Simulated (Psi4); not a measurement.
# CH6N2 (methylhydrazine) at CAM-B3LYP/cc-pVDZ

Aim: the energy change on altering one bond length of CH6N2 (methylhydrazine) at CAM-B3LYP/cc-pVDZ, from 2 runs. The job is set up through a Python script.

The calculation is run with Psi4 1.11.

## (1) The system as given

CH6N2: 9 atoms, total charge 0, spin state singlet. SMILES: `CNN`. The shape is that of a PBE0-D4/def2-TZVP optimisation. This is one conformer, not always the lowest.

Bond lengths: C1–N2 1.445 Å, N2–N3 1.412 Å, C1–H4 1.102 Å, C1–H5 1.093 Å, C1–H6 1.091 Å, N2–H7 1.015 Å, N3–H8 1.017 Å, N3–H9 1.011 Å. Some angles: C1–N2–N3 110.6°, C1–N2–H7 109.7°, N3–N2–H7 111.5°, N2–C1–H4 114.0°, N2–C1–H5 108.8°, N2–C1–H6 109.0°, N2–N3–H8 112.5°, N2–N3–H9 108.7°, H4–C1–H5 108.3°, H4–C1–H6 107.9°.

## (2) The energy at CAM-B3LYP/cc-pVDZ

Input file ch6n2.xyz:

```xyz
9
CH6N2
C     -0.632300     0.772800    -0.416900
N      0.617000     0.174400    -0.007000
N      0.386900    -0.878100     0.905200
H     -1.339400     0.063700    -0.877000
H     -0.423200     1.566400    -1.138500
H     -1.118900     1.213000     0.454700
H      1.126500    -0.146800    -0.824300
H      0.164900    -1.755100     0.439600
H      1.218500    -1.010300     1.464200
```

Input file job.py:

```python
import psi4

psi4.set_memory(1600000000)
psi4.set_num_threads(1)
psi4.set_output_file('ch6n2.out', False)

with open('ch6n2.xyz') as f:
    atoms = ''.join(f.readlines()[2:])
mol = psi4.geometry('0 1\n' + atoms + 'symmetry c1\nno_reorient\nno_com')

options = {'basis': 'cc-pVDZ', 'puream': True, 'e_convergence': 1e-09, 'd_convergence': 1e-08, 'scf_type': 'pk', 'dft_radial_points': 99, 'dft_spherical_points': 590}
psi4.set_options(options)

E, wfn = psi4.energy('CAM-B3LYP', molecule=mol, return_wfn=True)
psi4.oeprop(wfn, 'MULLIKEN_CHARGES', 'LOWDIN_CHARGES', 'MAYER_INDICES')
print(f'total energy {E:.8f} hartree = {E * 27.211386:.5f} eV')
for k, v in sorted(psi4.core.scalar_variables().items()):
    print(f'{k:45s} {v:18.10f}')
```

Run with:

```sh
$ python job.py
```

ch6n2.out:

```text
[...]
  Running in c1 symmetry.
[...]
  Nuclear repulsion =   84.563479744097521
[...]
  Multiplicity = 1
[...]
  Nalpha       = 13
  Nbeta        = 13
[...]
    Number of basis functions: 72
[...]
   @RKS iter   1:  -150.89412664039639   -2.93420e-01   8.89101e-03 ADIIS/DIIS
[...]
   @RKS iter  11:  -151.09806603886250   -6.59384e-12   5.29170e-09 DIIS
[...]
    Orbital Energies [Eh]
    ---------------------
    Doubly Occupied:
       1A    -14.400241     2A    -14.396385     3A    -10.264673
       4A     -1.035937     5A     -0.852792     6A     -0.711904
       7A     -0.577714     8A     -0.554708     9A     -0.500771
      10A     -0.455487    11A     -0.434497    12A     -0.308560
      13A     -0.282166
[...]
  @RKS Final Energy:  -151.09806603886250
   => Energetics <=
    Nuclear Repulsion Energy =             84.5634797440975206
    One-Electron Energy =                -371.2098513414315448
    Two-Electron Energy =                 151.0556200647210687
    DFT Exchange-Correlation Energy =     -15.5073145062495623
    Empirical Dispersion Energy =           0.0000000000000000
    VV10 Nonlocal Energy =                  0.0000000000000000
    Total Energy =                       -151.0980660388624983
[...]
 Multipole Moments:
 ------------------------------------------------------------------------------------
     Multipole            Electronic (a.u.)      Nuclear  (a.u.)        Total (a.u.)
 ------------------------------------------------------------------------------------
 L = 1.  Multiply by 2.5417464519 to convert [e a0] to [Debye]
 Dipole X            :         -5.1623813            5.4082072            0.2458259
 Dipole Y            :          0.1791101           -0.6768999           -0.4977898
 Dipole Z            :         -6.7219503            6.2449779           -0.4769723
 Magnitude           :                                                    0.7319342
[...]
  Mulliken Charges: (a.u.)
   Center  Symbol    Alpha    Beta     Spin     Total
       1     C     2.96529  2.96529  0.00000  0.06942
       2     N     3.59928  3.59928  0.00000 -0.19856
       3     N     3.56509  3.56509  0.00000 -0.13018
       4     H     0.50515  0.50515  0.00000 -0.01030
       5     H     0.49447  0.49447  0.00000  0.01105
       6     H     0.48496  0.48496  0.00000  0.03008
       7     H     0.46393  0.46393  0.00000  0.07214
       8     H     0.46481  0.46481  0.00000  0.07038
       9     H     0.45702  0.45702  0.00000  0.08597
   Total alpha = 13.00000, Total beta = 13.00000, Total charge =  0.00000
[...]
```

On the terminal:

```text
total energy -151.09806604 hartree = -4111.58780 eV
CURRENT ENERGY                                   -151.0980660389
CURRENT REFERENCE ENERGY                         -151.0980660389
DD SOLVATION ENERGY                                 0.0000000000
DFT FUNCTIONAL TOTAL ENERGY                      -151.0980660389
DFT TOTAL ENERGY                                 -151.0980660389
DFT VV10 ENERGY                                     0.0000000000
DFT XC ENERGY                                     -15.5073145062
GRID ELECTRONS ALPHA                               13.0000003440
GRID ELECTRONS BETA                                13.0000003440
GRID ELECTRONS TOTAL                               26.0000006881
NUCLEAR REPULSION ENERGY                           84.5634797441
ONE-ELECTRON ENERGY                              -371.2098513414
PCM POLARIZATION ENERGY                             0.0000000000
PE ENERGY                                           0.0000000000
SCF ITERATION ENERGY                             -151.0980660389
SCF ITERATIONS                                     11.0000000000
SCF TOTAL ENERGY                                 -151.0980660389
TWO-ELECTRON ENERGY                               151.0556200647
XC GRID RADIAL POINTS                              99.0000000000
XC GRID SPHERICAL POINTS                          590.0000000000
XC GRID TOTAL POINTS                           497560.0000000000
```

It took 16 s on 1 thread of Intel Xeon 6975P-C (Granite Rapids), shared host; peak memory 0.83 GiB.

## (3) The distorted shape, same level

Input file run.py:

```python
import psi4

psi4.set_memory('1600 MB')
psi4.set_num_threads(1)
psi4.set_output_file('ch6n2.out', False)

molecule = psi4.geometry("""
0 1
C
N 1 1.444594
N 2 1.41167 1 110.56267
H 1 1.102046 2 114.00478 3 -57.66969
H 1 1.092808 4 108.32201 2 121.30493
H 1 1.090982 5 108.65465 4 -116.94315
H 2 1.015253 3 111.4761 1 -122.27278
H 3 1.5262 2 112.48952 7 -38.63351
H 3 1.010701 2 108.71129 7 81.7479
units angstrom
symmetry c1
no_reorient
no_com
""")

psi4.set_options({
    'puream': True,
    'e_convergence': 1e-09,
    'd_convergence': 1e-08,
    'scf_type': 'pk',
    'dft_radial_points': 99,
    'dft_spherical_points': 590,
})

e, wfn = psi4.energy('cam-b3lyp/cc-pVDZ', molecule=molecule, return_wfn=True)
psi4.oeprop(wfn, 'LOWDIN_CHARGES', 'WIBERG_LOWDIN_INDICES', 'QUADRUPOLE')
print('E =', round(e, 9))
```

Run with:

```sh
$ python run.py
```

ch6n2.out:

```text
[...]
  Running in c1 symmetry.
[...]
  Nuclear repulsion =   82.793313391696628
[...]
  Multiplicity = 1
[...]
  Nalpha       = 13
  Nbeta        = 13
[...]
    Number of basis functions: 72
[...]
   @RKS iter   1:  -150.78020804168884   -4.04698e-01   9.21334e-03 DIIS/ADIIS
[...]
   @RKS iter  12:  -151.02535698488899   -1.06581e-11   6.68020e-09 DIIS
[...]
    Orbital Energies [Eh]
    ---------------------
    Doubly Occupied:
       1A    -14.431685     2A    -14.420627     3A    -10.271984
       4A     -1.037528     5A     -0.842102     6A     -0.713571
       7A     -0.579440     8A     -0.523851     9A     -0.490274
      10A     -0.444229    11A     -0.440602    12A     -0.311427
      13A     -0.287348
[...]
  @RKS Final Energy:  -151.02535698488899
   => Energetics <=
    Nuclear Repulsion Energy =             82.7933133916966284
    One-Electron Energy =                -367.5622296912008551
    Two-Electron Energy =                 149.1346749923950767
    DFT Exchange-Correlation Energy =     -15.3911156777798475
    Empirical Dispersion Energy =           0.0000000000000000
    VV10 Nonlocal Energy =                  0.0000000000000000
    Total Energy =                       -151.0253569848889867
[...]
 Multipole Moments:
 ------------------------------------------------------------------------------------
     Multipole            Electronic (a.u.)      Nuclear  (a.u.)        Total (a.u.)
 ------------------------------------------------------------------------------------
 L = 1.  Multiply by 2.5417464519 to convert [e a0] to [Debye]
 Dipole X            :         -0.9942546            1.4387595            0.4445049
 Dipole Y            :          0.3060931            0.0712661            0.3773592
 Dipole Z            :          1.4940547           -1.3121005            0.1819542
 Magnitude           :                                                    0.6108125
 L = 2.  Multiply by 1.3450342976 to convert [e a0^2] to [Debye ang]
 Quadrupole XX       :        -29.6462009           15.0839925          -14.5622084
 Quadrupole XY       :          3.9341349           -3.4008791            0.5332559
[...]
```

On the terminal:

```text
E = -151.025356985
```

Wall time 16 s (1 thread of Intel Xeon 6975P-C (Granite Rapids), shared host); peak memory 0.83 GiB.

## (4) Summary of results

Level: CAM-B3LYP/cc-pVDZ.

| quantity | value |
| --- | --- |
| first shape: total energy | -151.09807 Eh |
| first shape: dipole moment | 1.86 D |
| first shape: HOMO energy | -7.68 eV |
| first shape: LUMO energy | 2.73 eV |
| first shape: HOMO–LUMO gap | 10.41 eV |
| distorted shape: total energy | -151.02536 Eh |
| distorted shape: dipole moment | 1.55 D |
| distorted shape: HOMO energy | -7.82 eV |
| distorted shape: LUMO energy | 0.73 eV |
| distorted shape: HOMO–LUMO gap | 8.55 eV |
| energy change with the N3–H8 bond stretched from 1.017 to 1.526 Å | 1.979 eV |

With the N3–H8 bond stretched from 1.017 to 1.526 Å the energy rises by 1.98 eV (46 kcal/mol). The first shape isn't relaxed at this level, so the change isn't measured from a minimum.
